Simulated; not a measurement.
Spinel ZnGa₂O₄, treated with PBEsol+SOC (PAW).

Settings: plane-wave cutoff 520 eV, 8×8×8 k mesh, Fermi–Dirac smearing 0.01 eV, PAW data made under PBE.

Cell (measured lattice):

Space group Fd-3m, origin choice 1 (No. 227); a = b = c = 8.336 Å, α = β = γ = 90.00°

```csv
atom,site,symmetry,x,y,z
Zn,8b,-43m,0.5000,0.5000,0.5000
Ga,16c,.-3m,0.1250,0.1250,0.1250
O,32e,.3m,0.3637,0.3637,0.3637
```
(The calculation used a cell of 14 atoms; values per cell refer to that cell.)

Q: Estimate the band gap and smallest direct gap on the k points sampled that the calculation returns.

A: 
- band gap: 2.51 eV (indirect)
- smallest direct gap on the k points sampled: 2.70 eV

Note: cell and atoms aren't relaxed at this level (pressure 0.2 GPa).
